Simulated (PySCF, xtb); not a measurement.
Homolysis of single bonds, series NC-X. All species are isolated molecules in the gas phase. Strings in code marks are SMILES.

Quantity: homolytic bond dissociation enthalpy at 298 K (no spin–orbit term), in kcal/mol. Enthalpy corrections at 298 K come from GFN2-xTB frequencies (xtb).

Level 1: PBE-D3(BJ)/def2-TZVP (PySCF)
Level 2: B3LYP/3-21G // PBE-D3(BJ)/def2-TZVP (PySCF)
Level 3: M06-2X/6-31G* // PBE-D3(BJ)/def2-TZVP (PySCF)
Level 4: SVWN5/6-31G* // PBE-D3(BJ)/def2-TZVP (PySCF)

```csv
species,level 1,level 2,level 3,level 4
"C–C bond of `C#CC#N`, giving `[C]#C` and `[C]#N`",159.0,162.4,158.1,178.4
"C–C bond of `CC(C)C#N`, giving `C[CH]C#N` and `[CH3]`",77.0,77.6,85.1,96.1
"C–C bond of `CC(=O)C#N`, giving `N#C[C]=O` and `[CH3]`",85.7,84.6,94.1,104.3
"C–C bond of `CCC#N`, giving `[CH2]C#N` and `[CH3]`",81.0,80.4,87.9,100.6
"C–C bond of `CC#N`, giving `[CH3]` and `[C]#N`",124.9,127.7,130.4,145.0
```
